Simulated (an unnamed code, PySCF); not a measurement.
System: CF, net charge 0, doublet state. SMILES: [C]F
Structure (B3LYP-D3(BJ)/def2-TZVP (unnamed code) minimum search):
```
C
F 1 1.2755
```
Charge 0, spin multiplicity 2.

Wanted: enthalpy of formation at 298 K, in kcal/mol. Set-up: UHF or UKS for open shells; valence correlation only; no spin-orbit coupling; non-relativistic. CBS(X,Y): correlation extrapolated as X^-3; Hartree-Fock from the larger set (for Q and 5 zeta extrapolated as (X+1)exp(-9√X)). Ab initio and DFT rows: single points at B3LYP-D3(BJ) geometries (unnamed code), with unscaled harmonic terms from B3LYP/6-31G* at its own minima, enthalpies of formation by atomisation with measured atoms.

```
species  coefficient  E at BP86/def2-SVP (PySCF), Eh  E at PBE/def2-TZVPD (unnamed code), Eh  H(298 K) - E, kcal/mol
-------  -----------  ------------------------------  --------------------------------  ----------------------
[C]F              +1                      -137.66872                        -137.69718                    3.96
C atom            -1                       -37.80175                         -37.79605                       -
F atom            -1                       -99.63266                         -99.67049                       -
```

The atoms take no thermal term, since their enthalpies of formation at 0 K are used: the result is the sum of coefficient times E, plus the molecule's thermal term, plus number times (enthalpy of formation minus H(298) - H(0)) over the atoms. Measured values of the atoms (G2/97 table in ASE), kcal/mol:

```
atom  number  enthalpy of formation of the gas at 0 K  H(298) - H(0) of the element's standard state
----  ------  ---------------------------------------  ---------------------------------------------
C          1                                   169.98                                           0.25
F          1                                    18.47                                           1.05
```

Coupled cluster (unnamed code) is a level with limits of its own, used here on species with T1 under 0.025 (0.045 for open shells) and stable references: CCSD(T)/CBS(cc-pVQZ,cc-pV5Z). Value to compare with, CCSD(T)/CBS(cc-pVQZ,cc-pV5Z) (unnamed code): 58.9 kcal/mol. 1 Eh = 627.5095 kcal/mol.

Question: Compute it at each level from the table, and compare with CCSD(T)/CBS(cc-pVQZ,cc-pV5Z) (unnamed code).

Answer: 
- BP86/def2-SVP: the sum of coefficient times E is -0.23431 Eh, or -147.03 kcal/mol; the thermal terms add 3.96; the atoms' measured terms add 187.15. Result: 44.1 kcal/mol. Its difference against CCSD(T)/CBS(cc-pVQZ,cc-pV5Z) (unnamed code) is -14.8 kcal/mol.
- PBE/def2-TZVPD: the sum of coefficient times E is -0.23064 Eh, or -144.73 kcal/mol; the thermal terms add 3.96; the atoms' measured terms add 187.15. Result: 46.4 kcal/mol. Its difference against CCSD(T)/CBS(cc-pVQZ,cc-pV5Z) (unnamed code) is -12.5 kcal/mol.
